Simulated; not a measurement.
Basis-set extrapolation for `FC1CCOC1` (PBE0-D4/def2-TZVP geometry, frozen core). Multiplicity 1, RHF reference.

```json
{"": "HF", "def2-TZVPP": "-329.967228", "def2-QZVPP": "-329.981973"}
{"": "MP2 correlation", "def2-TZVPP": "-1.153577", "def2-QZVPP": "-1.239587"}
{"": "CCSD(T) correlation", "def2-TZVPP": "-1.236065", "def2-QZVPP": "not run"}
```

Energies in hartree. Use E(X) = E(∞) + A·exp(−7.88·√X) for Hartree–Fock and E(X) = E(∞) + B·X^(−2.97) for correlation, with X = 3 and 4, and add CCSD(T) minus MP2 of the smaller set to the MP2 limit.

Question: What is the CCSD(T) energy at the basis-set limit?

Answer: HF limit: -329.981973 + (-0.014745) × 0.13774 = -329.98400. MP2 limit: -1.239587 + (-0.086010) × 0.74074 = -1.30330. Higher-order term: -1.236065 − (-1.153577) = -0.08249. Total: -331.36979 hartree, 437.1 kJ/mol below CCSD(T)/def2-TZVPP.

Wall times of runs on this molecule (13 atoms): PBE0-D4/def2-TZVPP single point, 5 s; CCSD(T)/def2-TZVPP single point, 7.5 min. They ran on 4 threads of AMD EPYC 7R43. The hosts were shared, so the times are rough. The program was a development build.
